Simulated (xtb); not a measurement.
# C3H3O (SMILES C=[C]C=O): GFN0-xTB, part 2 of 2

xtb 6.7.1. Earlier steps stand in the parts before.

### Step 3. The distorted shape

The input, start.xyz:

```xyz
7

C     -1.03523     1.02779    -0.27491
C     -0.34986    -0.03556    -0.07533
C      0.39885    -1.17623     0.14226
O     -0.01648    -2.33186     0.10504
H     -1.15324     1.47335    -1.25550
H     -1.54474     1.55608     0.52200
H      1.78345    -0.89835     0.43337
```

On the command line:

```console
$ xtb start.xyz --grad --gfn0 -u 1 > run.log 2> xtb.err
```

The program printed:

```text
* xtb version 6.7.1
   ID    Z sym.   atoms
    1    6 C      1-3
    2    8 O      4
    3    1 H      5-7

           -------------------------------------------------
          |                Calculation Setup                |
           -------------------------------------------------

          program call               : xtb start.xyz --grad --gfn0 -u 1
          coordinate file            : start.xyz
          omp threads                :                     1

molecular fragmentation (1/2 indicates fragments):
1111112
# atoms in fragment 1/2:     6     1
 fragment masses (1/2) :       54.05        1.01
CMA distance (Bohr)    :   4.008
constraining FC (au)   :  0.0500
########################################################################
[WARNING] Please study the warnings concerning your input carefully
-1- prog_main_parseArguments: The use of '--gfn0' is discouraged, please use '--gfn 0' next time
########################################################################

           -------------------------------------------------
          |                 G F N 0 - x T B                 |
           -------------------------------------------------

      * Hamiltonian:
        H0-scaling (s, p, d)           2.000000    2.486800    2.270000
        zeta-weighting                 1.000000
      * Dispersion:
        s8                             2.850000
        a1                             0.800000
        a2                             4.600000
        s9                             0.000000
      * Repulsion:
        kExp                           1.500000
        rExp                           1.000000
      * Coulomb:
        alpha                          0.000000
        third order                    atomic
        anisotropic                    false
      * Polar bond correction:
        rad-shift                      0.053700
        strength                      -0.012900
        en-exp                         3.484700
        en-scale                       0.509700

          ...................................................
          :                      SETUP                      :
          :.................................................:
          :  # basis functions                  22          :
          :  # atomic orbitals                  22          :
          :  # shells                           14          :
          :  # electrons                        21          :
          :  electronic temp.          300.0000000     K    :
          :  accuracy                    1.0000000          :
          :  -> integral cutoff          0.2500000E+02      :
          :  -> integral neglect         0.1000000E-07      :
          ...................................................
  Checking positiv definite overlap ...  done.

         #    Occupation            Energy/Eh            Energy/eV
      -------------------------------------------------------------
         1        2.0000           -0.6885501             -18.7364
       ...           ...                  ...                  ...
         5        2.0000           -0.5422197             -14.7545
         6        2.0000           -0.5296061             -14.4113
         7        2.0000           -0.5034564             -13.6997
         8        2.0000           -0.4912906             -13.3687
         9        2.0000           -0.4439070             -12.0793
        10        2.0000           -0.4155102             -11.3066
        11        1.0000           -0.3759467             -10.2300 (HOMO)
        12                         -0.2542569              -6.9187 (LUMO)
        13                         -0.2204814              -5.9996
        14                         -0.1586040              -4.3158
        15                         -0.1356630              -3.6916
        16                         -0.0915497              -2.4912
       ...                                ...                  ...
        22                          0.8312432              22.6193
      -------------------------------------------------------------
                  HL-Gap            0.1216898 Eh            3.3113 eV
             Fermi-level            0.0000000 Eh            0.0000 eV

 EHT (total)                   0 d,  0 h,  0 min,  0.001 sec
 EHT setup                      ...        0 min,  0.000 sec (  1.679%)
 Coordination number            ...        0 min,  0.000 sec (  5.995%)
 EEQ model density              ...        0 min,  0.000 sec (  1.118%)
 D4 Dispersion                  ...        0 min,  0.000 sec (  5.801%)
 Integral evaluation            ...        0 min,  0.000 sec ( 18.585%)
 Cholesky factorization         ...        0 min,  0.000 sec (  1.710%)
 Zeroth order Hamiltonian       ...        0 min,  0.000 sec ( 11.575%)
 Gradient calculation           ...        0 min,  0.000 sec ( 40.117%)

         :::::::::::::::::::::::::::::::::::::::::::::::::::::
         ::                     SUMMARY                     ::
         :::::::::::::::::::::::::::::::::::::::::::::::::::::
         :: total energy             -11.136698761971 Eh    ::
         :: gradient norm              0.079365148627 Eh/a0 ::
         :: HOMO-LUMO gap              3.311347867023 eV    ::
         ::.................................................::
         :: H0 energy                -11.254852072001 Eh    ::
         :: repulsion energy           0.167334049687 Eh    ::
         :: electrostat energy        -0.035018752717 Eh    ::
         :: -> Gsolv                   0.000000000000 Eh    ::
         ::    -> Gsasa                0.000000000000 Eh    ::
         ::    -> Gshift               0.000000000000 Eh    ::
         :: dispersion energy         -0.001301486468 Eh    ::
         :: short-range corr.         -0.012860500472 Eh    ::
         :: add. restraining           0.000000000000 Eh    ::
         :: total charge               0.000000000000 e     ::
         :::::::::::::::::::::::::::::::::::::::::::::::::::::

           -------------------------------------------------
          |                Property Printout                |
           -------------------------------------------------

    * Orbital Energies and Occupations

         #    Occupation            Energy/Eh            Energy/eV
      -------------------------------------------------------------
         1        2.0000           -0.6885501             -18.7364
         2        2.0000           -0.6444353             -17.5360
         3        2.0000           -0.6146633             -16.7258
         4        2.0000           -0.5658140             -15.3966
         5        2.0000           -0.5422197             -14.7545
         6        2.0000           -0.5296061             -14.4113
         7        2.0000           -0.5034564             -13.6997
         8        2.0000           -0.4912906             -13.3687
         9        2.0000           -0.4439070             -12.0793
        10        2.0000           -0.4155102             -11.3066
        11        1.0000           -0.3759467             -10.2300 (HOMO)
        12                         -0.2542569              -6.9187 (LUMO)
        13                         -0.2204814              -5.9996
        14                         -0.1586040              -4.3158
        15                         -0.1356630              -3.6916
        16                         -0.0915497              -2.4912
        17                         -0.0736349              -2.0037
        18                          0.1385724               3.7707
        19                          0.2767588               7.5310
        20                          0.3325861               9.0501
        21                          0.3633636               9.8876
        22                          0.8312432              22.6193
      -------------------------------------------------------------
                  HL-Gap            0.1216898 Eh            3.3113 eV
             Fermi-level            0.0000000 Eh            0.0000 eV

     #   Z          covCN         q      C6AA      α(0)
     1   6          2.832    -0.242    36.397     9.855
     2   6          1.963    -0.062    33.308     9.309
     3   6          2.259     0.309    24.033     7.932
     4   8          0.858    -0.421    22.032     6.298
     5   1          0.925     0.172     1.255     1.752
     6   1          0.925     0.172     1.255     1.752
     7   1          0.423     0.072     3.895     3.485

 Mol. C6AA /au·bohr⁶  :        651.815210
 Mol. C8AA /au·bohr⁸  :      15681.400453
 Mol. α(0) /au        :         40.382561

Wiberg/Mayer (AO) data.
largest (>0.10) Wiberg bond orders for each atom

 ---------------------------------------------------------------------------
     #   Z sym  total        # sym  WBO       # sym  WBO       # sym  WBO
 ---------------------------------------------------------------------------
     1   6      3.988 --     2      2.033     6      0.928     5      0.928
     2   6      3.655 --     1      2.033     3      1.367     4      0.183
     3   6      3.899 --     4      1.700     2      1.367     7      0.780
     4   8      2.049 --     3      1.700     2      0.183     7      0.105
     5   1      0.991 --     1      0.928
     6   1      0.991 --     1      0.928
     7   1      0.942 --     3      0.780     4      0.105
 ---------------------------------------------------------------------------

Topologies differ in total number of bonds
Writing topology from bond orders to xtbtopo.mol

 dipole moment from electron density (au)
     X       Y       Z
  -0.6518   1.4346  -0.2101  total (Debye):    4.040

           -------------------------------------------------
          | TOTAL ENERGY              -11.136698761971 Eh   |
          | GRADIENT NORM               0.079365148627 Eh/α |
          | HOMO-LUMO GAP               3.311347867023 eV   |
           -------------------------------------------------

------------------------------------------------------------------------
------------------------------------------------------------------------
 total:
 * wall-time:     0 d,  0 h,  0 min,  0.008 sec
 *  cpu-time:     0 d,  0 h,  0 min,  0.008 sec
 * ratio c/w:     0.994 speedup
 SCF:
 * wall-time:     0 d,  0 h,  0 min,  0.001 sec
 *  cpu-time:     0 d,  0 h,  0 min,  0.001 sec
 * ratio c/w:     0.978 speedup
```

Standard error:

```text
normal termination of xtb
```

Wall time 0.022 s (1 thread of Arm Neoverse V2, shared host).

### Step 4. Results

The summary covers parts 1 to 2.

At GFN0-xTB:

| quantity | value |
| --- | --- |
| first shape: total energy | -11.16539 Eh |
| first shape: dipole moment | 4.04 D |
| first shape: HOMO energy (partly filled) | -10.23 eV |
| first shape: LUMO energy | -6.53 eV |
| first shape: dispersion energy | -3.21 kJ/mol |
| first shape: largest force on an atom | 0.733 eV/Å |
| first shape: mean polarisability (D4 model) | 39.1 bohr³ |
| distorted shape: total energy | -11.13670 Eh |
| distorted shape: dipole moment | 4.04 D |
| distorted shape: HOMO energy (partly filled) | -10.23 eV |
| distorted shape: LUMO energy | -6.92 eV |
| distorted shape: dispersion energy | -3.42 kJ/mol |
| distorted shape: largest force on an atom | 3.045 eV/Å |
| distorted shape: mean polarisability (D4 model) | 40.4 bohr³ |
| energy change with the C3–H7 bond stretched from 1.109 to 1.442 Å | 0.781 eV |

What this shows: With the C3–H7 bond stretched from 1.109 to 1.442 Å the energy rises by 0.78 eV (75.3 kJ/mol). The first shape isn't relaxed at this level, so the change isn't measured from a minimum. The largest force (first shape) is 0.73 eV/Å: the shape isn't a stationary point for this species at this level.
